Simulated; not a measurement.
Molecule: trichloro(methoxy)silane, CH$_{3}$Cl$_{3}$OSi (charge 0, singlet). 
Structure (B3LYP-D3(BJ)/def2-TZVP minimum search):
```xyz
9

Si     0.0601    -0.0004    -0.1201
Cl     0.4112    -1.6088     1.0926
Cl     0.2676     1.6913     1.0094
Cl     1.3946     0.0191    -1.6469
O     -1.4129    -0.0808    -0.7666
C     -2.6470    -0.1164    -0.0485
H     -3.4465    -0.1697    -0.7840
H     -2.6895    -0.9946     0.5982
H     -2.7670     0.7862     0.5533
```


Property: enthalpy of formation at 298 K (from the atomisation energy, B3LYP-D3(BJ)/def2-TZVP harmonic zero-point and thermal terms from the program, and the atoms' enthalpies of formation in the G2/97 table, which holds older values for B and Si; no spin-orbit terms, and no core term in the frozen-core levels), in eV. Cores are frozen in the correlated levels unless marked. Open shells are spin-unrestricted. No spin-orbit coupling. No relativistic terms. The coupled-cluster limit lacks core correlation, which all-electron functionals hold. Basis-set limits of correlation are two-point, X^-3; Hartree-Fock from the larger set.

```
level                                                program  enthalpy of formation at 298 K (eV)  minus last row
--------------------------------------------  --------------  -----------------------------------  --------------
PBE-D4/def2-TZVPD                            unnamed + dftd4                                -8.93           -0.35
revPBE-D3(BJ)/def2-TZVPD                     unnamed + dftd3                                -7.85            0.73
PBE0-D3(BJ)/def2-TZVP                        unnamed + dftd3                                -8.36            0.22
PBE0/def2-TZVP                                       unnamed                                -8.09            0.49
wB97M-V/def2-TZVPD                                   unnamed                                -8.53            0.05
B2GP-PLYP/def2-TZVPD                                 unnamed                                -7.73            0.85
MP2/6-31G*                                           unnamed                                -5.60            2.98
SCS-MP2/cc-pV(D+d)Z                                  unnamed                                -5.43            3.15
SCS-MP2/cc-pV(Q+d)Z                                  unnamed                                -8.63           -0.05
CCSD(T)/CBS(aug-cc-pV(T+d)Z,aug-cc-pV(Q+d)Z)         unnamed                                -8.58            0.00
```
